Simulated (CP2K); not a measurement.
# C4H6 (SMILES C1=CCC1): Pade/SZV-MOLOPT-SR-GTH (core potential)

What is the vertical singlet–triplet gap of C4H6 at Pade/SZV-MOLOPT-SR-GTH (core potential)? 

The results are computed with CP2K 2026.2.

## (1) Starting point

C4H6 has 10 atoms, charge 0, and is taken as a singlet. As SMILES, `C1=CCC1`. The shape is that of a PBE0-D4/def2-TZVP optimisation.

Bond lengths: C1–C2 1.334 Å, C2–C3 1.508 Å, C1–C4 1.508 Å, C3–C4 1.558 Å, C1–H5 1.084 Å, C2–H6 1.084 Å, C3–H7 1.093 Å, C3–H8 1.094 Å, C4–H9 1.093 Å, C4–H10 1.094 Å. Some angles: C1–C2–C3 94.3°, C2–C1–C4 94.3°, C2–C3–C4 85.7°, C1–C4–C3 85.7°, C1–C2–H6 133.5°, C3–C2–H6 132.2°, C2–C1–H5 133.5°, C4–C1–H5 132.2°, C2–C3–H7 115.8°, C2–C3–H8 115.8°.

## (2) A single-point energy at Pade/SZV-MOLOPT-SR-GTH (core potential)

Input file run.inp:

```
&GLOBAL
  PROJECT run
  RUN_TYPE ENERGY
  PRINT_LEVEL MEDIUM
&END

&FORCE_EVAL
  METHOD QS
  &DFT
    BASIS_SET_FILE_NAME BASIS_MOLOPT
    POTENTIAL_FILE_NAME GTH_POTENTIALS
    CHARGE 0
    MULTIPLICITY 1
    &QS
      METHOD GPW
      EPS_DEFAULT 1.0E-10
    &END
    &MGRID
      CUTOFF 400
      REL_CUTOFF 50
      NGRIDS 4
    &END
    &POISSON
      PERIODIC NONE
      POISSON_SOLVER MULTIPOLE
    &END
    ! self-consistent field
    &SCF
      SCF_GUESS ATOMIC
      EPS_SCF 1.0E-06
      MAX_SCF 80
      ADDED_MOS 5
      &DIAGONALIZATION
        ALGORITHM STANDARD
      &END
      &MIXING
        METHOD BROYDEN_MIXING
        ALPHA 0.2
        NBUFFER 8
      &END
    &END
    &XC
      &XC_FUNCTIONAL PADE
      &END
    &END
    &PRINT
      &MOMENTS
        PERIODIC F
        REFERENCE COM
        MAX_MOMENT 1
      &END
      &MO ON
        ENERGIES T
        OCCUPATION_NUMBERS T
        NDIGITS 6
        &EACH
          QS_SCF 0
        &END
        ADD_LAST NUMERIC
      &END
      &HIRSHFELD OFF
      &END
    &END
  &END
  ! structure
  &SUBSYS
    ! vacuum box
    &CELL
      ABC [angstrom] 10.9 10.8 9.7
      PERIODIC NONE
    &END
    &COORD
      C      5.320100     6.329800     4.386950
      C      4.555100     5.441100     5.022950
      C      5.665800     4.435100     5.188450
      C      6.559400     5.473300     4.445450
      H      5.133700     7.314100     3.972450
      H      3.512600     5.430800     5.320350
      H      5.531300     3.485900     4.662650
      H      5.967600     4.223400     6.217950
      H      7.387400     5.872900     5.037350
      H      6.951100     5.135300     3.482050
    &END
    &KIND C
      BASIS_SET SZV-MOLOPT-SR-GTH-q4
      POTENTIAL GTH-PADE-q4
    &END
    &KIND H
      BASIS_SET SZV-MOLOPT-SR-GTH-q1
      POTENTIAL GTH-PADE-q1
    &END
  &END
&END
```

Started as:

```
$ OMP_NUM_THREADS=1 cp2k.psmp -i run.inp -o run.out
```

Output:

```text
CP2K| version string:                                       CP2K version 2026.2
[...]
 GLOBAL| Method name                                                        CP2K
[...]
 GLOBAL| Run type                                                         ENERGY
[...]
 DFT| Spin restricted Kohn-Sham (RKS) calculation                            RKS
 DFT| Multiplicity                                                             1
[...]
 DFT| Charge                                                                   0
[...]
 FUNCTIONAL| PADE:
 QS| Method:                                                                 GPW
[...]
 QS| Density cutoff [a.u.]:                                                200.0
[...]
 QS| Relative density cutoff [a.u.]:                                        25.0
[...]
                             - Atoms:                                         10
[...]
                             - Spherical basis functions:                     22
[...]
 Number of electrons:                                                         22
[...]
     1 NoMix/Diag. 0.20E+00    0.7     1.31096859       -24.7136526877 -2.47E+01
[...]
    17 Broy./Diag. 0.20E+00    1.9     0.00000057       -26.1249283491 -9.49E-06
  *** SCF run converged in    17 steps ***
[...]
  Overlap energy of the core charge distribution:               0.00000564410044
  Self energy of the core charge distribution:                -60.21883774264073
  Core Hamiltonian energy:                                     20.00112699166138
  Hartree energy:                                              23.11773301572047
  Exchange-correlation energy:                                 -9.02495625794205
  Total energy:                                               -26.12492834910050
[...]
                     Mulliken Population Analysis
 #  Atom  Element  Kind  Atomic population                           Net charge
       1     C        1          4.122333                             -0.122333
       2     C        1          4.122295                             -0.122295
       3     C        1          4.226704                             -0.226704
       4     C        1          4.226706                             -0.226706
       5     H        2          0.892129                              0.107871
       6     H        2          0.892096                              0.107904
       7     H        2          0.879439                              0.120561
       8     H        2          0.879398                              0.120602
       9     H        2          0.879458                              0.120542
      10     H        2          0.879442                              0.120558
 # Total charge                             22.000000                 -0.000000
[...]
  Dipole moment [Debye]
    X=  0.2892052E+00 Y= -0.2298881E+00 Z=  0.2803439E-01  Total=      0.3705052
 ENERGY| Total FORCE_EVAL ( QS ) energy [hartree]            -26.124928349100497
[...]
```

Run time: 31 s. Hardware: 1 thread of Arm Neoverse N1, shared host; peak memory 1.5 GiB.

## (3) The triplet, same level

Input file molecule.xyz:

```xyz
10

C     -0.330000     1.010500    -0.386400
C     -1.095000     0.121800     0.249600
C      0.015700    -0.884200     0.415100
C      0.909300     0.154000    -0.327900
H     -0.516400     1.994800    -0.800900
H     -2.137500     0.111500     0.547000
H     -0.118800    -1.833400    -0.110700
H      0.317500    -1.095900     1.444600
H      1.737300     0.553600     0.264000
H      1.301000    -0.184000    -1.291300
```

Input file job.inp:

```
&GLOBAL
    PROJECT job
    RUN_TYPE ENERGY
    PRINT_LEVEL MEDIUM
&END GLOBAL

&FORCE_EVAL
    METHOD Quickstep
    &DFT
        BASIS_SET_FILE_NAME BASIS_MOLOPT
        POTENTIAL_FILE_NAME GTH_POTENTIALS
        MULTIPLICITY 3
        UKS T
        &QS
            METHOD GPW
            EPS_DEFAULT 1.0E-10
        &END QS
        &MGRID
            CUTOFF 400
            REL_CUTOFF 50
            NGRIDS 4
        &END MGRID
        &POISSON
            PERIODIC NONE
            POISSON_SOLVER MULTIPOLE
        &END POISSON
        &SCF
            SCF_GUESS ATOMIC
            EPS_SCF 1.0E-06
            MAX_SCF 30
            &OT
                MINIMIZER DIIS
                PRECONDITIONER FULL_ALL
            &END OT
            &OUTER_SCF
                EPS_SCF 1.0E-06
                MAX_SCF 8
            &END OUTER_SCF
        &END SCF
        &XC
            &XC_FUNCTIONAL PADE
            &END XC_FUNCTIONAL
        &END XC
        &PRINT
            &MOMENTS
                PERIODIC F
                REFERENCE COM
                MAX_MOMENT 1
            &END MOMENTS
            &MO_CUBES
                NLUMO 3
                NHOMO -1
                WRITE_CUBE F
            &END MO_CUBES
            &HIRSHFELD OFF
            &END HIRSHFELD
        &END PRINT
    &END DFT
    &SUBSYS
        &CELL
            ABC 10.9 10.8 9.7
            PERIODIC NONE
        &END CELL
        &TOPOLOGY
            COORD_FILE_NAME molecule.xyz
            COORD_FILE_FORMAT XYZ
            &CENTER_COORDINATES
            &END CENTER_COORDINATES
        &END TOPOLOGY
        &KIND C
            BASIS_SET SZV-MOLOPT-SR-GTH-q4
            POTENTIAL GTH-PADE-q4
        &END KIND
        &KIND H
            BASIS_SET SZV-MOLOPT-SR-GTH-q1
            POTENTIAL GTH-PADE-q1
        &END KIND
    &END SUBSYS
&END FORCE_EVAL
```

Started as:

```
$ OMP_NUM_THREADS=1 cp2k.psmp -i job.inp > job.out 2>&1
```

Output, cut to the lines that bear on the results:

```text
CP2K| version string:                                       CP2K version 2026.2
[...]
 GLOBAL| Method name                                                        CP2K
[...]
 GLOBAL| Run type                                                         ENERGY
[...]
 DFT| Spin unrestricted (spin-polarized) Kohn-Sham calculation               UKS
 DFT| Multiplicity                                                             3
[...]
 DFT| Charge                                                                   0
[...]
 FUNCTIONAL| PADE:
 QS| Method:                                                                 GPW
[...]
 QS| Density cutoff [a.u.]:                                                200.0
[...]
 QS| Relative density cutoff [a.u.]:                                        25.0
[...]
                             - Atoms:                                         10
[...]
                             - Spherical basis functions:                     22
[...]
 Number of electrons:                                                         12
[...]
     1 OT DIIS     0.15E+00    1.5     0.16824824       -23.7063400892 -2.37E+01
[...]
     3 OT DIIS     0.15E+00    2.2     0.00000019       -25.9267077000 -3.52E-10
  *** SCF run converged in     3 steps ***
[...]
  Overlap energy of the core charge distribution:               0.00000564410044
  Self energy of the core charge distribution:                -60.21883774264073
  Core Hamiltonian energy:                                     20.50489973529152
  Hartree energy:                                              22.89520657135458
  Exchange-correlation energy:                                 -9.10798190808713
  Total energy:                                               -25.92670769998134
[...]
                     Mulliken Population Analysis
 #  Atom  Element  Kind  Atomic population (alpha,beta) Net charge  Spin moment
       1     C        1         2.556791     1.544979    -0.101770     1.011812
       2     C        1         2.556799     1.544962    -0.101762     1.011837
       3     C        1         2.094718     2.143092    -0.237810    -0.048374
       4     C        1         2.094716     2.143093    -0.237809    -0.048377
[...]
  Dipole moment [Debye]
    X=  0.4082570E+00 Y= -0.3241280E+00 Z=  0.3930961E-01  Total=      0.5227600
[...]
 HOMO - LUMO gap [eV] :    2.808950
 ENERGY| Total FORCE_EVAL ( QS ) energy [hartree]            -25.926707699981336
[...]
```

It took 77 s on 1 thread of Arm Neoverse N1, shared host; peak memory 0.88 GiB.

## (4) Outcome

Level: Pade/SZV-MOLOPT-SR-GTH (core potential).

| quantity | value |
| --- | --- |
| singlet: total energy | -26.12493 Eh |
| singlet: dipole moment | 0.37 D |
| singlet: HOMO energy | -5.22 eV |
| singlet: LUMO energy | 1.37 eV |
| singlet: HOMO–LUMO gap | 6.60 eV |
| triplet: total energy | -25.92671 Eh |
| triplet: dipole moment | 0.52 D |
| triplet: HOMO energy (highest over α and β) | 0.48 eV |
| triplet: ⟨S²⟩ | 2.005 |
| vertical energy of the triplet above the singlet | 5.394 eV |

In words: At this shape the triplet lies 5.39 eV (124 kcal/mol) above the singlet. In a minimal basis such a difference can be off by several eV, whatever the method. Mulliken charges (singlet) run from -0.23 on C4 to +0.12 on H8.
